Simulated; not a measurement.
Two structures, one formula

Two relaxed structures of C$_{3}$H$_{5}$N, singlet (PBE0-D4/def2-TZVP; forces vanish, vibrations not checked).

A:

| atom | x (Å) | y (Å) | z (Å) |
| --- | --- | --- | --- |
| C1 | -0.6212 | 0.6195 | -0.3722 |
| N2 | 0.7710 | 0.8132 | -0.5492 |
| C3 | 0.9638 | -0.2989 | 0.4282 |
| C4 | -0.5353 | -0.4484 | 0.4314 |
| H5 | -1.4097 | 1.1876 | -0.8520 |
| H6 | 1.5478 | -1.1244 | 0.0131 |
| H7 | 1.1481 | 1.7144 | -0.2755 |
| H8 | 1.4079 | 0.0307 | 1.3713 |
| H9 | -1.2214 | -1.1911 | 0.8058 |

B:

C1  (-0.740, 0.513, -0.713)
N2  (0.443, 0.979, -0.862)
C3  (0.949, 0.064, 0.192)
C4  (-0.484, -0.493, 0.364)
H5  (-1.628, 0.823, -1.263)
H6  (1.695, -0.639, -0.186)
H7  (1.362, 0.599, 1.049)
H8  (-0.632, -1.541, 0.092)
H9  (-0.965, -0.303, 1.327)
(Å)

Computed with an electronic-structure code (basis: def2-TZVPP); correlated methods freeze the cores. B3LYP uses VWN-RPA correlation.

Which structure is lower at CCSD(T), and by how much? (Judge from chemistry; the value comes from the calculation.)

By the calculation: B, by 0.416 eV (electronic energy, against the other). By their contacts, A is C₃H₅N (C1=CNC1) and B is C₃H₅N (C1=NCC1).

All methods give the same order:

```json
{"method": "PBE-D4", "E(B) − E(A) (eV)": "-0.301"}
{"method": "r2SCAN-D4", "E(B) − E(A) (eV)": "-0.321"}
{"method": "PBE0-D4", "E(B) − E(A) (eV)": "-0.323"}
{"method": "B3LYP-D4", "E(B) − E(A) (eV)": "-0.343"}
{"method": "wB97M-V", "E(B) − E(A) (eV)": "-0.373"}
{"method": "HF", "E(B) − E(A) (eV)": "-0.474"}
{"method": "MP2", "E(B) − E(A) (eV)": "-0.371"}
{"method": "CCSD", "E(B) − E(A) (eV)": "-0.425"}
{"method": "CCSD(T)", "E(B) − E(A) (eV)": "-0.416"}
```

T1 diagnostic: at most 0.013. The restricted Hartree–Fock reference is unstable towards an unrestricted one at one or more of these structures.

For scale, one of the runs: CCSD(T)/def2-TZVPP, 194 basis functions, launched by `dft run in.yaml --threads 2 --pin off --events-out ev --progress --plain --max-ram 4352MiB`. The run took 59 s on 2 CPU threads of an Arm Neoverse V1 (shared host), with 2.4 GiB of host memory at its peak.
